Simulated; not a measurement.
For 1T (CdI2-type) TiTe2, PBEsol (PAW) gives:

```
Property                   Value
------------------  ------------
lattice constant a       3.696 Å
c axis length            6.444 Å
cohesive energy     4.54 eV/atom
```

Task: What does r²SCAN+rVV10 (PAW) give for the same quantities?

Result: 
- lattice constant a: 3.782 Å (increases by 2.3 %)
- lattice parameter c: 6.616 Å (rises by 2.7 %)
- cohesive energy: 4.14 eV/atom (drops by 0.40 eV/atom)

Changes are worked out from the printed values. Cohesive energies are counted from free atoms; at both levels the Ti atom came out with a spin moment of 4 μB, not the 2 μB of its true ground state (3d²4s²).

Unless a cell is named, each level is at its own relaxed cell (PBEsol 25.42, r²SCAN+rVV10 27.32 Å³/atom).

Levels without +SOC leave out spin–orbit coupling, which shifts energies and cells of such heavy elements.

Caveats: the cell comes from a level without a dispersion term, which matters for the spacing of layers, chains or molecules (PBEsol). The program's density-functional and Hartree–Fock values are scalar-relativistic unless marked +SOC, with PAW data made under PBE.
